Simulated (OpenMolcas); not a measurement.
# One shape, several levels: BCl2 (SMILES Cl[B]Cl)

Aim: a comparison of 6 runs (ROMP2/ANO-R2) of BCl2. The setting varied is the relativity. 

The results are computed with OpenMolcas 26.06.

**1. The system as given**

BCl2: 3 atoms, total charge 0, spin state doublet. As SMILES, `Cl[B]Cl`. The coordinates come from a PBE0-D4/def2-TZVP relaxation.

Bond lengths: Cl1–B2 1.720 Å, B2–Cl3 1.720 Å. Angles: Cl1–B2–Cl3 125.4°.

**2. A single-point energy at ROMP2/ANO-R2 (DKH1) (run 1)**

File job.input:

```
* BCl2 ROMP2
>>> EXPORT MOLCAS_PRINT=2

&GATEWAY
 COORD
 3
 bohr
 Cl     0.70203326    -2.88296618     0.05669178
 B     -0.87664395    -0.09505322    -0.48547064
 Cl     0.15401268     2.85556515     0.40383447
 BASIS=ANO-R2
 GROUP=NoSym

&SEWARD
 RELATIVISTIC=R01O00
 EXPERT

&SCF
 UHF
 SPIN=2
 PRORBITALS=1 1

&RASSCF
 FILEORB=$Project.UnaOrb
 SPIN=2
 NACTEL=1 0 0
 INACTIVE=19
 RAS2=1
 OUTORBITALS=Canonical
 ORBLISTING=Nothing

&CASPT2
 IPEA=0.0
 FROZEN=11
```

On the command line:

```
export MOLCAS_MEM=1860
pymolcas job.input > job.log
```

What it wrote:

```text
--- Start Module: gateway ---
[...]
--- Stop Module: gateway /rc=_RC_ALL_IS_WELL_ ---
[...]
 ###    WARNING:  EXPERT option is ON!                                       ###
 ###############################################################################
               SEWARD will generate:
[...]
      Basis functions          111
[...]
       Convergence after  12 Iterations
[...]
::    Total SCF energy                               -947.0908845530
[...]
      Total spin, S                                     0.5029104729
[...]
--- Start Module: rasscf ---
[...]
      Number of active orbitals                  1
[...]
      Spin quantum number                      0.5
[...]
      Active orbitals                            1
[...]
      Number of CSFs                             1
[...]
      Number of root(s) required                 1
[...]
      Convergence after  7 iterations
[...]
      printout of CI-coefficients larger than  0.05 for root  1
      energy=    -947.089143
      conf/sym  1     Coeff  Weight
             1  u   1.00000 1.00000
      Natural orbitals and occupation numbers for root  1
      sym 1:   1.000000
      ************************************************************************************************************************
      *                                                    Final results                                                     *
[...]
::    RASSCF root number  1 Total energy:   -947.08914266
[...]
      Total electronic charge=   39.000000
      Total            charge=   -0.000000
[...]
      Dipole Moment (debye):
      Origin of the operator (angstrom)=    0.1326   -0.0131    0.0703
                   X= -1.7878E-02               Y= -1.3998E-03               Z= -9.8396E-03           Total=  2.0455E-02
      Quadrupole Moment (debye*angstrom):
[...]
--- Stop Module: rasscf /rc=_RC_ALL_IS_WELL_ ---
[...]
--- Start Module: caspt2 ---
[...]
 ###    WARNING: User changed nr of frozen orbitals.                         ###
 ###############################################################################
[...]
      E2 (Variational):          -0.4539327270
      Total energy:            -947.5430753835
[...]
      Reference weight:           0.85079
[...]
::    CASPT2 Root  1     Total energy:   -947.54307538
[...]
--- Stop Module: caspt2 /rc=_RC_ALL_IS_WELL_ ---
[...]
```

Wall time 30 s (1 thread of Arm Neoverse V1, shared host); peak memory 0.67 GiB.

**3. A single-point energy at ROMP2/ANO-R2 (DKH2) (run 2)**

File job.inp:

```
&GATEWAY
 Coord
 3
 bohr
 Cl     0.70203326    -2.88296618     0.05669178
 B     -0.87664395    -0.09505322    -0.48547064
 Cl     0.15401268     2.85556515     0.40383447
 Basis=ANO-R2
 Group=NoSym

&SEWARD
 Relativistic=R02O02
 Expert

&SCF
 UHF
 Spin=2
 PrOrbitals=1 1

&RASSCF
 FileOrb=$Project.UnaOrb
 Spin=2
 Nactel=1 0 0
 Inactive=19
 Ras2=1
 OutOrbitals=Canonical
 OrbListing=Nothing

&CASPT2
 IPEA=0.0
 Frozen=11
```

On the command line:

```
export MOLCAS_MEM=1860
pymolcas job.inp > job.log
```

What it wrote:

```text
--- Start Module: gateway ---
[...]
--- Stop Module: gateway /rc=_RC_ALL_IS_WELL_ ---
[...]
 ###    WARNING:  EXPERT option is ON!                                       ###
 ###############################################################################
               SEWARD will generate:
[...]
      Basis functions          111
[...]
       Convergence after  12 Iterations
[...]
::    Total SCF energy                               -946.5723908687
[...]
      Total spin, S                                     0.5029076140
[...]
--- Start Module: rasscf ---
[...]
      Number of active orbitals                  1
[...]
      Spin quantum number                      0.5
[...]
      Active orbitals                            1
[...]
      Number of CSFs                             1
[...]
      Number of root(s) required                 1
[...]
      Convergence after  7 iterations
[...]
      printout of CI-coefficients larger than  0.05 for root  1
      energy=    -946.570650
      conf/sym  1     Coeff  Weight
             1  u   1.00000 1.00000
      Natural orbitals and occupation numbers for root  1
      sym 1:   1.000000
      ************************************************************************************************************************
      *                                                    Final results                                                     *
[...]
::    RASSCF root number  1 Total energy:   -946.57065035
[...]
      Total electronic charge=   39.000000
      Total            charge=   -0.000000
[...]
      Dipole Moment (debye):
      Origin of the operator (angstrom)=    0.1326   -0.0131    0.0703
                   X= -1.9442E-02               Y= -1.4963E-03               Z= -1.0698E-02           Total=  2.2242E-02
      Quadrupole Moment (debye*angstrom):
[...]
--- Stop Module: rasscf /rc=_RC_ALL_IS_WELL_ ---
[...]
--- Start Module: caspt2 ---
[...]
 ###    WARNING: User changed nr of frozen orbitals.                         ###
 ###############################################################################
[...]
      E2 (Variational):          -0.4538697177
      Total energy:            -947.0245200722
[...]
      Reference weight:           0.85081
[...]
::    CASPT2 Root  1     Total energy:   -947.02452007
[...]
--- Stop Module: caspt2 /rc=_RC_ALL_IS_WELL_ ---
[...]
```

It took 32 s on 1 thread of Arm Neoverse V1, shared host; peak memory 0.71 GiB.

Runs 3 to 4 aren't shown in full; the table further down has their settings and results.

**4. A single-point energy at ROMP2/ANO-R2 (DKH8) (run 5)**

File job.input:

```
&gateway
  coord
  3
  bohr
  Cl     0.70203326    -2.88296618     0.05669178
  B     -0.87664395    -0.09505322    -0.48547064
  Cl     0.15401268     2.85556515     0.40383447
  basis
  ANO-R2
  group
  NoSym

&seward
  relativistic
  R08O02
  expert

&scf
  uhf
  spin
  2
  prorbitals
  1 1

&rasscf
  fileorb
  $Project.UnaOrb
  spin
  2
  nactel
  1 0 0
  inactive
  19
  ras2
  1
  outorbitals
  Canonical
  orblisting
  Nothing

&caspt2
  ipea
  0.0
  frozen
  11
```

On the command line:

```
export MOLCAS_MEM=1860
pymolcas job.input > job.log
```

What it wrote:

```text
--- Start Module: gateway ---
[...]
--- Stop Module: gateway /rc=_RC_ALL_IS_WELL_ ---
[...]
 ###    WARNING:  EXPERT option is ON!                                       ###
 ###############################################################################
               SEWARD will generate:
[...]
      Basis functions          111
[...]
       Convergence after  12 Iterations
[...]
::    Total SCF energy                               -946.5786551484
[...]
      Total spin, S                                     0.5029076486
[...]
--- Start Module: rasscf ---
[...]
      Number of active orbitals                  1
[...]
      Spin quantum number                      0.5
[...]
      Active orbitals                            1
[...]
      Number of CSFs                             1
[...]
      Number of root(s) required                 1
[...]
      Convergence after  7 iterations
[...]
      printout of CI-coefficients larger than  0.05 for root  1
      energy=    -946.576915
      conf/sym  1     Coeff  Weight
             1  u   1.00000 1.00000
      Natural orbitals and occupation numbers for root  1
      sym 1:   1.000000
      ************************************************************************************************************************
      *                                                    Final results                                                     *
[...]
::    RASSCF root number  1 Total energy:   -946.57691462
[...]
      Total electronic charge=   39.000000
      Total            charge=   -0.000000
[...]
      Dipole Moment (debye):
      Origin of the operator (angstrom)=    0.1326   -0.0131    0.0703
                   X= -1.9423E-02               Y= -1.4959E-03               Z= -1.0688E-02           Total=  2.2220E-02
      Quadrupole Moment (debye*angstrom):
[...]
--- Stop Module: rasscf /rc=_RC_ALL_IS_WELL_ ---
[...]
--- Start Module: caspt2 ---
[...]
 ###    WARNING: User changed nr of frozen orbitals.                         ###
 ###############################################################################
[...]
      E2 (Variational):          -0.4538704914
      Total energy:            -947.0307851093
[...]
      Reference weight:           0.85081
[...]
::    CASPT2 Root  1     Total energy:   -947.03078511
[...]
--- Stop Module: caspt2 /rc=_RC_ALL_IS_WELL_ ---
[...]
```

Run time: 32 s. Hardware: 1 thread of Arm Neoverse V1, shared host; peak memory 0.71 GiB.

**5. The energy at ROMP2/ANO-R2 (sfX2C) (run 6)**

File job.inp:

```
* BCl2 ROMP2

&GATEWAY
  Coord
  3
  bohr
  Cl     0.70203326    -2.88296618     0.05669178
  B     -0.87664395    -0.09505322    -0.48547064
  Cl     0.15401268     2.85556515     0.40383447
  Basis=ANO-R2
  Group=NoSym
  RX2C

&SEWARD
  Expert

&SCF
  UHF
  Spin=2
  PrOrbitals=1 1

&RASSCF
  FileOrb=$Project.UnaOrb
  Spin=2
  Nactel=1 0 0
  Inactive=19
  Ras2=1
  OutOrbitals=Canonical
  OrbListing=Nothing

&CASPT2
  IPEA=0.0
  Frozen=11
```

On the command line:

```
export MOLCAS_MEM=1860
pymolcas job.inp > job.log
```

What it wrote:

```text
--- Start Module: gateway ---
[...]
--- Stop Module: gateway /rc=_RC_ALL_IS_WELL_ ---
[...]
 ###    WARNING:  EXPERT option is ON!                                       ###
 ###############################################################################
               SEWARD will generate:
[...]
      Basis functions          111
[...]
       Convergence after  12 Iterations
[...]
::    Total SCF energy                               -946.5880696203
[...]
      Total spin, S                                     0.5029076455
[...]
--- Start Module: rasscf ---
[...]
      Number of active orbitals                  1
[...]
      Spin quantum number                      0.5
[...]
      Active orbitals                            1
[...]
      Number of CSFs                             1
[...]
      Number of root(s) required                 1
[...]
      Convergence after  7 iterations
[...]
      printout of CI-coefficients larger than  0.05 for root  1
      energy=    -946.586329
      conf/sym  1     Coeff  Weight
             1  u   1.00000 1.00000
      Natural orbitals and occupation numbers for root  1
      sym 1:   1.000000
      ************************************************************************************************************************
      *                                                    Final results                                                     *
[...]
::    RASSCF root number  1 Total energy:   -946.58632909
[...]
      Total electronic charge=   39.000000
      Total            charge=   -0.000000
[...]
      Dipole Moment (debye):
      Origin of the operator (angstrom)=    0.1326   -0.0131    0.0703
                   X= -1.9418E-02               Y= -1.4957E-03               Z= -1.0685E-02           Total=  2.2214E-02
      Quadrupole Moment (debye*angstrom):
[...]
--- Stop Module: rasscf /rc=_RC_ALL_IS_WELL_ ---
[...]
--- Start Module: caspt2 ---
[...]
 ###    WARNING: User changed nr of frozen orbitals.                         ###
 ###############################################################################
[...]
      E2 (Variational):          -0.4538704743
      Total energy:            -947.0401995630
[...]
      Reference weight:           0.85081
[...]
::    CASPT2 Root  1     Total energy:   -947.04019956
[...]
--- Stop Module: caspt2 /rc=_RC_ALL_IS_WELL_ ---
[...]
```

Run time: 29 s. Hardware: 1 thread of Arm Neoverse V1, shared host; peak memory 0.68 GiB.

**6. The series**

| run | level | energy (Eh) | wall time |
| --- | --- | --- | --- |
| 1 | ROMP2/ANO-R2 (DKH1) | -947.543075 | 30 s |
| 2 | ROMP2/ANO-R2 (DKH2) | -947.024520 | 32 s |
| 3 | ROMP2/ANO-R2 (DKH3) | -947.030960 | 32 s |
| 4 | ROMP2/ANO-R2 (DKH4) | -947.030772 | 32 s |
| 5 | ROMP2/ANO-R2 (DKH8) | -947.030785 | 32 s |
| 6 | ROMP2/ANO-R2 (sfX2C) | -947.040200 | 29 s |

**7. What came out**

| quantity | value |
| --- | --- |
| run 6: total energy | -947.04020 Eh |

**Reading.** Some runs of one species differ in core potentials or relativity; totals across that change don't compare. All runs together took 3.1 min, the longest 32 s.
